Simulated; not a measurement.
# 1T (CdI2-type) HfSe₂

Computed with PBE0+SOC (plane waves, PAW).

Settings: plane-wave cutoff 460 eV, 9×9×4 k mesh (along the axes of the cell as run), Fermi–Dirac smearing 0.01 eV, PAW data made under PBE.

Cell (measured lattice):

```
CELL_PARAMETERS angstrom
      3.74800     0.00000     0.00000
     -1.87400     3.24586     0.00000
      0.00000     0.00000     6.15900
ATOMIC_POSITIONS crystal
  Hf 0.00000 0.00000 0.00000
  Se 0.33333 0.66667 0.25283
  Se 0.66667 0.33333 0.74717
```

* **band gap**: 1.56 eV (indirect)
* **smallest direct gap on the k points sampled**: 2.60 eV

Note: cell and atoms aren't relaxed at this level (pressure 1.4 GPa).

The computed numbers hold no vibrational or temperature effects.
